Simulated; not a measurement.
Results at the PBE0-D4/def2-TZVP geometry: ideal-gas entropy at 298 K and 1 bar (rigid rotor, harmonic PBE0-D4/def2-TZVP) 312 J/(mol·K); size of the dipole moment (B3LYP/def2-TZVPP) 1.62 D; HOMO energy (PBE0/def2-TZVPP) -6.72 eV.

Each molecule was computed in one conformer, which needn't be the lowest.

Question: Which molecule gave them?
A. `CCSSC`
B. `CCSC`
C. `CSC(C)C`
D. `CC(C)S`

Answer: D. The others give `CCSSC`: 361, 2.00, -6.67; `CCSC`: 320, 1.56, -6.22; `CSC(C)C`: 349, 1.55, -6.19.

B3LYP here is the variant with VWN-RPA as its local correlation; programs differ in this.

Wall times of runs on species here: PBE0-D4/def2-TZVP vibrational analysis (4 runs), 93 s to 4.4 min each. They ran on 4 threads of various Arm Neoverse and Intel Xeon processors (where recorded). Some shared hosts; development build.
